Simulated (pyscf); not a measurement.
5 gas-phase steps of one pattern: substitution at Si on the doublet surface, C–Si broken and Si–Si formed. Optimised with ωB97X-D3(BJ)/def2-SVP in PySCF. Electronic energies in kcal/mol, from the separated reactants; ΔE‡ and ΔE at ωB97M-D3(BJ)/def2-TZVP. Rows were drawn at random from the steps of this pattern with a verified saddle, stable references and no exit in the data more than 5 kcal/mol lower.

```json
[
 {"row": "1", "step": "F–C(F)(F)–SiH₃ (SMILES FC(F)(F)[SiH3]) + SiH₃• (SMILES [SiH3]) -> H₃Si–SiH₃ (SMILES [SiH3][SiH3]) + F–C•(F)–F (SMILES F[C](F)F)", "ΔE": "+8.7", "ΔE‡": "15.2"},
 {"row": "2", "step": "H₃C–Si(F)(SiH₃)–SiH₃ (SMILES C[Si](F)([SiH3])[SiH3]) + SiH₃• (SMILES [SiH3]) → F–Si(SiH₃)(SiH₃)–SiH₃ (SMILES F[Si]([SiH3])([SiH3])[SiH3]) + CH₃• (SMILES [CH3])", "ΔE": "+15.8", "ΔE‡": "18.7"},
 {"row": "3", "step": "H₃Si–SiH•–SiH₃ (SMILES [SiH3][SiH][SiH3]) + H₃C–SiH₃ (SMILES C[SiH3]) → H₃Si–SiH(SiH₃)–SiH₃ (SMILES [SiH3][SiH]([SiH3])[SiH3]) + CH₃• (SMILES [CH3])", "ΔE": "+18.2", "ΔE‡": "25.6"},
 {"row": "4", "step": "F–Si•(SiH₃)–SiH₃ (SMILES F[Si]([SiH3])[SiH3]) + H₃C–SiH₃ (SMILES C[SiH3]) -> F–Si(SiH₃)(SiH₃)–SiH₃ (SMILES F[Si]([SiH3])([SiH3])[SiH3]) + CH₃• (SMILES [CH3])", "ΔE": "+19.2", "ΔE‡": "25.6"},
 {"row": "5", "step": "H₃Si–Si•(SiH₃)–Cl (SMILES [SiH3][Si]([SiH3])Cl) + H₃C–SiH₃ (SMILES C[SiH3]) → H₃Si–Si(SiH₃)(SiH₃)–Cl (SMILES [SiH3][Si]([SiH3])([SiH3])Cl) + CH₃• (SMILES [CH3])", "ΔE": "+19.6", "ΔE‡": "?"}
]
```

**Question.** From a straight line through the complete rows, estimate the missing barrier and say how far the line can be trusted.

**Answer.** Over the 4 complete rows the means are +15.5 (ΔE) and 21.3 (ΔE‡); least squares gives b = 1.01 and a = 5.6 kcal/mol, with residuals of 1.7 kcal/mol (root mean square; largest 2.9, row 2). For row 5: 5.6 + 1.01 × (+19.6) = 25.4 kcal/mol, an extrapolation. The computed barrier is 25.7 kcal/mol, 0.3 over the line. The scatter is small against the spread of the barriers (15.2 to 25.6), so the line follows the trend, but it rests on only four rows, with row 1 far from the rest, and can be trusted to a few kcal/mol at best. Each barrier is that of the saddle found.
